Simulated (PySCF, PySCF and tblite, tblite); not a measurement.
# C₅H₁₀: conformers and averaged spectra, part 3 of 4

PySCF and tblite. Atoms count from 0.

## 19. Couplings, conformer 1: B3LYP/pcSseg-1+pcJ-1

Job settings and geometry (Å):

```
{"job": {"xc": "B3LYP", "basis": {"default": "pcSseg-1", "H": "pcJ-1"}, "nuclei": ["H", "F", "P", "Si", "B"], "kind": "j"}, "charge": 0, "multiplicity": 1}
C     -2.204006     0.145738     0.579068
C     -1.279332     0.435132    -0.337702
C     -0.239433    -0.506877    -0.856647
C      1.192843    -0.021983    -0.614300
C      1.562576     0.070751     0.857110
H     -2.267397    -0.850642     1.028513
H     -2.934018     0.888399     0.911834
H     -1.252014     1.450353    -0.756479
H     -0.388131    -0.637425    -1.943688
H     -0.379654    -1.501732    -0.399267
H      1.889201    -0.702463    -1.132179
H      1.324362     0.964574    -1.094301
H      2.595352     0.427122     0.991750
H      0.893720     0.759765     1.395605
H      1.481518    -0.912723     1.348769
```

Output:

```text
coarse grid: 11632 points
cycle   1  E = -196.4341874870  dE =  2.025e-01  |g| = 4.441e-01  |ddm| = 2.793e+00
cycle   2  E = -196.4133628861  dE =  2.082e-02  |g| = 5.306e-01  |ddm| = 8.167e-01
cycle   3  E = -196.4892995335  dE = -7.594e-02  |g| = 3.849e-02  |ddm| = 4.622e-01
cycle   4  E = -196.4894470842  dE = -1.476e-04  |g| = 2.844e-02  |ddm| = 5.294e-02
cycle   5  E = -196.4896354360  dE = -1.884e-04  |g| = 8.982e-03  |ddm| = 2.575e-02
cycle   6  E = -196.4896553778  dE = -1.994e-05  |g| = 2.053e-03  |ddm| = 8.184e-03
cycle   7  E = -196.4896564376  dE = -1.060e-06  |g| = 2.523e-04  |ddm| = 1.805e-03
final grid: 109760 points
cycle   8  E = -196.5313066357  dE = -3.542e-05  |g| = 5.580e-03  |ddm| = 1.987e-02
cycle   9  E = -196.5313025964  dE =  4.039e-06  |g| = 6.806e-03  |ddm| = 9.698e-03
cycle  10  E = -196.5313147445  dE = -1.215e-05  |g| = 5.522e-04  |ddm| = 5.567e-03
cycle  11  E = -196.5313147970  dE = -5.255e-08  |g| = 3.173e-04  |ddm| = 6.465e-04
cycle  12  E = -196.5313148220  dE = -2.498e-08  |g| = 6.967e-05  |ddm| = 2.573e-04
cycle  13  E = -196.5313148232  dE = -1.178e-09  |g| = 1.659e-05  |ddm| = 6.832e-05
cycle  14  E = -196.5313148233  dE = -6.764e-11  |g| = 1.995e-06  |ddm| = 1.610e-05
converged SCF energy = -196.5313148233

Indirect spin-spin couplings (Hz)
  i      j    bonds     total        FC       PSO       DSO        SD
  5 H    6 H    2      2.312     2.450     3.310    -3.448         -
  5 H    7 H    3     17.480    18.402     2.288    -3.209         -
  5 H    8 H    4     -3.259    -3.014     0.897    -1.142         -
  5 H    9 H    4     -0.412    -0.574    -1.371     1.533         -
  6 H    7 H    3     11.207    11.678     0.108    -0.579         -
  6 H    8 H    4     -2.929    -2.632     1.310    -1.607         -
  6 H    9 H    4     -0.523    -0.160     1.276    -1.639         -
  7 H    8 H    3      4.333     4.415     0.527    -0.609         -
  7 H    9 H    3     12.127    12.583     2.358    -2.815         -
  7 H   10 H    4     -0.575    -0.377     1.266    -1.465         -
  7 H   12 H    5     -0.180    -0.041     0.741    -0.879         -
  7 H   14 H    5     -0.188     0.009     0.999    -1.196         -
  8 H    9 H    2    -14.994   -14.968     1.950    -1.977         -
  8 H   10 H    3      5.481     5.525     0.072    -0.115         -
  8 H   11 H    3      3.127     3.195     0.329    -0.397         -
  8 H   12 H    4      1.300     1.510     1.467    -1.676         -
  8 H   13 H    4     -0.784    -0.523     1.413    -1.673         -
  8 H   14 H    4     -0.573    -0.348     1.248    -1.473         -
  9 H   10 H    3      3.055     3.147     0.341    -0.433         -
  9 H   11 H    3     14.388    14.778     2.359    -2.749         -
  9 H   12 H    4     -0.481    -0.253     1.264    -1.492         -
  9 H   13 H    4     -0.378    -0.244     0.392    -0.526         -
 10 H   11 H    2    -15.372   -15.338     1.994    -2.028         -
 10 H   12 H    3      3.616     3.763     0.425    -0.572         -
 10 H   13 H    3     16.935    17.360     2.402    -2.828         -
 10 H   14 H    3      4.481     4.625     0.450    -0.593         -
 11 H   12 H    3      3.750     3.880     0.370    -0.500         -
 11 H   13 H    3      4.172     4.305     0.411    -0.545         -
 11 H   14 H    3     16.360    16.784     2.398    -2.822         -
 12 H   13 H    2    -14.073   -13.931     2.398    -2.540         -
 12 H   14 H    2    -14.232   -14.082     2.413    -2.563         -
 13 H   14 H    2    -14.289   -14.173     2.238    -2.353         -
```

Wall time 17 s (1 thread of Arm Neoverse V2, shared host); peak memory 0.81 GiB.

Key values: HOMO -7.11 eV, LUMO 0.17 eV; dipole 0.37 D.

## 20. Couplings, conformer 2: B3LYP/pcSseg-1+pcJ-1

Job settings and geometry (Å):

```
{"job": {"xc": "B3LYP", "basis": {"default": "pcSseg-1", "H": "pcJ-1"}, "nuclei": ["H", "F", "P", "Si", "B"], "kind": "j"}, "charge": 0, "multiplicity": 1}
C      2.622903     0.113936    -0.590195
C      1.537457    -0.555986    -0.200246
C      0.290966     0.056817     0.354178
C     -0.951686    -0.242046    -0.484617
C     -2.224358     0.344698     0.104352
H      2.676009     1.205238    -0.516071
H      3.499268    -0.399618    -0.994312
H      1.529641    -1.649899    -0.297622
H      0.423053     1.147945     0.450215
H      0.123697    -0.326379     1.378439
H     -0.793940     0.145858    -1.505331
H     -1.060779    -1.335398    -0.592996
H     -3.101875     0.115380    -0.518892
H     -2.418790    -0.053485     1.113249
H     -2.155980     1.440929     0.191733
```

Output:

```text
coarse grid: 11632 points
cycle   1  E = -196.4352744282  dE =  2.024e-01  |g| = 4.400e-01  |ddm| = 2.809e+00
cycle   2  E = -196.4185449315  dE =  1.673e-02  |g| = 5.117e-01  |ddm| = 7.999e-01
cycle   3  E = -196.4897279071  dE = -7.118e-02  |g| = 3.102e-02  |ddm| = 4.410e-01
cycle   4  E = -196.4898050308  dE = -7.712e-05  |g| = 2.488e-02  |ddm| = 4.831e-02
cycle   5  E = -196.4899543911  dE = -1.494e-04  |g| = 6.952e-03  |ddm| = 2.259e-02
cycle   6  E = -196.4899653724  dE = -1.098e-05  |g| = 2.410e-03  |ddm| = 6.582e-03
cycle   7  E = -196.4899668340  dE = -1.462e-06  |g| = 1.379e-04  |ddm| = 1.863e-03
final grid: 109760 points
cycle   8  E = -196.5317721106  dE = -3.496e-05  |g| = 5.791e-03  |ddm| = 1.992e-02
cycle   9  E = -196.5317686324  dE =  3.478e-06  |g| = 6.798e-03  |ddm| = 9.942e-03
cycle  10  E = -196.5317808979  dE = -1.227e-05  |g| = 5.278e-04  |ddm| = 5.578e-03
cycle  11  E = -196.5317809503  dE = -5.241e-08  |g| = 2.908e-04  |ddm| = 6.429e-04
cycle  12  E = -196.5317809708  dE = -2.048e-08  |g| = 7.627e-05  |ddm| = 2.310e-04
cycle  13  E = -196.5317809722  dE = -1.407e-09  |g| = 1.429e-05  |ddm| = 6.922e-05
cycle  14  E = -196.5317809723  dE = -5.076e-11  |g| = 1.505e-06  |ddm| = 1.273e-05
converged SCF energy = -196.5317809723

Indirect spin-spin couplings (Hz)
  i      j    bonds     total        FC       PSO       DSO        SD
  5 H    6 H    2      2.183     2.325     3.337    -3.479         -
  5 H    7 H    3     17.478    18.404     2.314    -3.240         -
  5 H    8 H    4     -0.411    -0.571    -1.352     1.513         -
  5 H    9 H    4     -3.118    -2.874     0.891    -1.135         -
  6 H    7 H    3     11.132    11.606     0.139    -0.614         -
  6 H    8 H    4     -0.491    -0.128     1.280    -1.644         -
  6 H    9 H    4     -2.764    -2.468     1.300    -1.596         -
  7 H    8 H    3     12.150    12.608     2.370    -2.828         -
  7 H    9 H    3      4.308     4.386     0.515    -0.594         -
  7 H   10 H    4     -0.305    -0.216     0.421    -0.510         -
  7 H   12 H    5     -0.159    -0.050     0.736    -0.844         -
  8 H    9 H    2    -14.577   -14.576     1.878    -1.879         -
  8 H   10 H    3      4.701     4.777     0.310    -0.385         -
  8 H   11 H    3     14.412    14.809     2.364    -2.761         -
  8 H   12 H    4     -0.557    -0.327     1.254    -1.484         -
  8 H   13 H    4     -0.368    -0.244     0.409    -0.533         -
  9 H   10 H    3     14.796    15.190     2.389    -2.783         -
  9 H   11 H    3      4.094     4.166     0.379    -0.451         -
  9 H   12 H    4     -0.459    -0.231     1.275    -1.504         -
  9 H   14 H    4     -0.380    -0.263     0.383    -0.500         -
 10 H   11 H    2    -14.924   -14.901     1.925    -1.948         -
 10 H   12 H    3      3.641     3.781     0.408    -0.548         -
 10 H   13 H    3     16.347    16.775     2.421    -2.849         -
 10 H   14 H    3      4.253     4.395     0.464    -0.606         -
 11 H   12 H    3      3.813     3.950     0.399    -0.535         -
 11 H   13 H    3      4.242     4.378     0.470    -0.606         -
 11 H   14 H    3     16.362    16.790     2.419    -2.848         -
 12 H   13 H    2    -14.257   -14.100     2.463    -2.621         -
 12 H   14 H    2    -14.343   -14.187     2.460    -2.616         -
 13 H   14 H    2    -13.837   -13.700     2.377    -2.514         -
```

It took 16 s on 1 thread of Arm Neoverse V2, shared host; peak memory 0.81 GiB.

This run: HOMO -7.10 eV, LUMO 0.23 eV; dipole 0.39 D.

## 21. Couplings, conformer 3: B3LYP/pcSseg-1+pcJ-1

Job settings and geometry (Å):

```
{"job": {"xc": "B3LYP", "basis": {"default": "pcSseg-1", "H": "pcJ-1"}, "nuclei": ["H", "F", "P", "Si", "B"], "kind": "j"}, "charge": 0, "multiplicity": 1}
C     -2.418251     0.087198    -0.368614
C     -1.293019     0.243851     0.330307
C     -0.238457    -0.804459     0.505711
C      1.105899    -0.454166    -0.141635
C      1.787970     0.771757     0.447094
H     -2.652780    -0.860225    -0.865622
H     -3.148435     0.894646    -0.469584
H     -1.107170     1.212285     0.811225
H     -0.604591    -1.758020     0.091769
H     -0.074384    -0.974081     1.586330
H      1.774743    -1.325563    -0.042128
H      0.950616    -0.309661    -1.224432
H      1.947364     0.657779     1.531683
H      2.771527     0.940503    -0.016232
H      1.194555     1.686143     0.293843
```

Output:

```text
coarse grid: 11632 points
cycle   1  E = -196.4332988009  dE =  2.013e-01  |g| = 4.419e-01  |ddm| = 2.797e+00
cycle   2  E = -196.4142331299  dE =  1.907e-02  |g| = 5.218e-01  |ddm| = 8.093e-01
cycle   3  E = -196.4879729717  dE = -7.374e-02  |g| = 3.939e-02  |ddm| = 4.555e-01
cycle   4  E = -196.4880923222  dE = -1.194e-04  |g| = 3.161e-02  |ddm| = 5.730e-02
cycle   5  E = -196.4883368658  dE = -2.445e-04  |g| = 7.995e-03  |ddm| = 2.736e-02
cycle   6  E = -196.4883520310  dE = -1.517e-05  |g| = 2.102e-03  |ddm| = 6.875e-03
cycle   7  E = -196.4883531300  dE = -1.099e-06  |g| = 1.958e-04  |ddm| = 1.759e-03
final grid: 109760 points
cycle   8  E = -196.5305275201  dE = -3.698e-05  |g| = 5.970e-03  |ddm| = 2.282e-02
cycle   9  E = -196.5305231065  dE =  4.414e-06  |g| = 7.198e-03  |ddm| = 1.038e-02
cycle  10  E = -196.5305367416  dE = -1.364e-05  |g| = 7.954e-04  |ddm| = 6.037e-03
cycle  11  E = -196.5305368855  dE = -1.439e-07  |g| = 2.984e-04  |ddm| = 8.224e-04
cycle  12  E = -196.5305369075  dE = -2.193e-08  |g| = 6.145e-05  |ddm| = 2.226e-04
cycle  13  E = -196.5305369083  dE = -8.632e-10  |g| = 1.747e-05  |ddm| = 6.111e-05
converged SCF energy = -196.5305369083

Indirect spin-spin couplings (Hz)
  i      j    bonds     total        FC       PSO       DSO        SD
  5 H    6 H    2      2.353     2.496     3.322    -3.464         -
  5 H    7 H    3     17.511    18.431     2.289    -3.208         -
  5 H    8 H    4     -0.430    -0.592    -1.362     1.523         -
  5 H    9 H    4     -2.831    -2.576     0.963    -1.218         -
  5 H   12 H    6     -0.160     0.006     0.777    -0.942         -
  6 H    7 H    3     11.161    11.630     0.088    -0.557         -
  6 H    8 H    4     -0.514    -0.148     1.295    -1.661         -
  6 H    9 H    4     -2.285    -1.989     1.314    -1.610         -
  7 H    8 H    3     12.599    13.056     2.353    -2.810         -
  7 H    9 H    3      4.760     4.819     0.392    -0.451         -
  7 H   10 H    4     -0.708    -0.467     1.418    -1.658         -
  7 H   11 H    4     -0.370    -0.230     0.551    -0.691         -
  7 H   14 H    5      0.375    -0.005    -1.873     2.253         -
  8 H    9 H    2    -14.654   -14.626     1.947    -1.974         -
  8 H   10 H    3      4.677     4.721     0.038    -0.082         -
  8 H   11 H    3      3.261     3.334     0.288    -0.361         -
  8 H   12 H    4     -0.526    -0.307     1.237    -1.456         -
  8 H   13 H    4      1.167     1.375     1.436    -1.644         -
  8 H   14 H    4     -0.854    -0.593     1.392    -1.653         -
  9 H   10 H    3      3.873     3.950     0.319    -0.397         -
  9 H   11 H    3     14.452    14.840     2.381    -2.768         -
  9 H   12 H    4     -0.172    -0.352    -1.064     1.244         -
  9 H   13 H    4     -0.512    -0.294     1.249    -1.468         -
  9 H   14 H    4     -0.401    -0.257     0.527    -0.671         -
 10 H   11 H    2    -14.905   -14.853     2.005    -2.057         -
 10 H   12 H    3      3.707     3.855     0.523    -0.671         -
 10 H   13 H    3      4.704     4.831     0.337    -0.463         -
 10 H   14 H    3     17.102    17.525     2.408    -2.831         -
 11 H   12 H    3     16.158    16.578     2.411    -2.830         -
 11 H   13 H    3      3.104     3.246     0.438    -0.580         -
 11 H   14 H    3      4.780     4.903     0.351    -0.473         -
 12 H   13 H    2    -14.506   -14.353     2.420    -2.574         -
 12 H   14 H    2    -13.583   -13.461     2.312    -2.434         -
 13 H   14 H    2    -14.718   -14.586     2.382    -2.514         -
```

It took 16 s on 1 thread of Arm Neoverse V2, shared host; peak memory 0.81 GiB.

This run: HOMO -7.10 eV, LUMO 0.14 eV; dipole 0.39 D.

## 22. Couplings, conformer 4: B3LYP/pcSseg-1+pcJ-1

Job settings and geometry (Å):

```
{"job": {"xc": "B3LYP", "basis": {"default": "pcSseg-1", "H": "pcJ-1"}, "nuclei": ["H", "F", "P", "Si", "B"], "kind": "j"}, "charge": 0, "multiplicity": 1}
C      2.239080     0.204591     0.887426
C      1.582802     0.685975    -0.169877
C      0.105327     0.632158    -0.408658
C     -0.729750    -0.038111     0.670327
C     -2.214637    -0.054981     0.344375
H      1.727091    -0.296161     1.714121
H      3.325615     0.295477     0.965149
H      2.163462     1.177039    -0.961265
H     -0.071342     0.128441    -1.378204
H     -0.258582     1.665246    -0.567832
H     -0.370566    -1.070708     0.819427
H     -0.565676     0.479807     1.630719
H     -2.798147    -0.541590     1.140771
H     -2.609826     0.966510     0.219904
H     -2.413123    -0.599890    -0.593029
```

Output:

```text
coarse grid: 11632 points
cycle   1  E = -196.4328446812  dE =  2.144e-01  |g| = 4.462e-01  |ddm| = 2.832e+00
cycle   2  E = -196.4127950881  dE =  2.005e-02  |g| = 5.293e-01  |ddm| = 8.232e-01
cycle   3  E = -196.4886337555  dE = -7.584e-02  |g| = 2.944e-02  |ddm| = 4.587e-01
cycle   4  E = -196.4887360225  dE = -1.023e-04  |g| = 2.070e-02  |ddm| = 4.313e-02
cycle   5  E = -196.4888353536  dE = -9.933e-05  |g| = 5.617e-03  |ddm| = 1.858e-02
cycle   6  E = -196.4888416196  dE = -6.266e-06  |g| = 2.463e-03  |ddm| = 5.531e-03
final grid: 109760 points
cycle   7  E = -196.5306855536  dE = -3.875e-05  |g| = 7.783e-03  |ddm| = 2.825e-02
cycle   8  E = -196.5306645317  dE =  2.102e-05  |g| = 1.179e-02  |ddm| = 1.581e-02
cycle   9  E = -196.5307010865  dE = -3.655e-05  |g| = 1.677e-03  |ddm| = 9.908e-03
cycle  10  E = -196.5307017922  dE = -7.058e-07  |g| = 2.176e-04  |ddm| = 1.310e-03
cycle  11  E = -196.5307018030  dE = -1.074e-08  |g| = 7.125e-05  |ddm| = 2.470e-04
cycle  12  E = -196.5307018042  dE = -1.236e-09  |g| = 1.824e-05  |ddm| = 7.248e-05
cycle  13  E = -196.5307018043  dE = -8.254e-11  |g| = 1.344e-06  |ddm| = 1.677e-05
converged SCF energy = -196.5307018043

Indirect spin-spin couplings (Hz)
  i      j    bonds     total        FC       PSO       DSO        SD
  5 H    6 H    2      1.556     1.666     3.256    -3.366         -
  5 H    7 H    3     18.436    19.354     2.299    -3.218         -
  5 H    8 H    4     -3.453    -3.173     1.052    -1.331         -
  5 H    9 H    4     -3.437    -3.157     1.057    -1.337         -
  6 H    7 H    3     12.097    12.571     0.116    -0.590         -
  6 H    8 H    4     -3.367    -3.067     1.292    -1.592         -
  6 H    9 H    4     -3.347    -3.047     1.294    -1.593         -
  7 H    8 H    3      4.474     4.542     0.374    -0.442         -
  7 H    9 H    3      4.511     4.578     0.368    -0.435         -
  7 H   10 H    4     -0.889    -0.609     1.261    -1.541         -
  7 H   11 H    4     -0.887    -0.609     1.258    -1.535         -
  7 H   12 H    5      0.547     0.718     1.046    -1.217         -
  8 H    9 H    2    -22.278   -22.336     1.810    -1.752         -
  8 H   10 H    3      3.902     4.002     0.340    -0.440         -
  8 H   11 H    3     14.090    14.487     2.374    -2.771         -
  8 H   12 H    4     -0.473    -0.239     1.276    -1.510         -
  8 H   13 H    4     -0.394    -0.277     0.376    -0.494         -
  9 H   10 H    3     14.112    14.508     2.374    -2.771         -
  9 H   11 H    3      4.009     4.106     0.325    -0.422         -
  9 H   12 H    4     -0.488    -0.255     1.271    -1.505         -
  9 H   14 H    4     -0.400    -0.279     0.398    -0.520         -
 10 H   11 H    2    -14.676   -14.686     1.859    -1.849         -
 10 H   12 H    3      3.797     3.926     0.371    -0.499         -
 10 H   13 H    3     16.407    16.826     2.402    -2.821         -
 10 H   14 H    3      4.272     4.404     0.428    -0.560         -
 11 H   12 H    3      3.868     3.995     0.364    -0.492         -
 11 H   13 H    3      4.184     4.319     0.439    -0.573         -
 11 H   14 H    3     16.388    16.806     2.402    -2.821         -
 12 H   13 H    2    -14.302   -14.145     2.447    -2.604         -
 12 H   14 H    2    -14.303   -14.147     2.447    -2.604         -
 13 H   14 H    2    -13.836   -13.702     2.369    -2.502         -
```

It took 16 s on 1 thread of Arm Neoverse V2, shared host; peak memory 0.81 GiB.

Key values: HOMO -7.07 eV, LUMO 0.33 eV; dipole 0.40 D.

(Continued in part 4 of 4.)
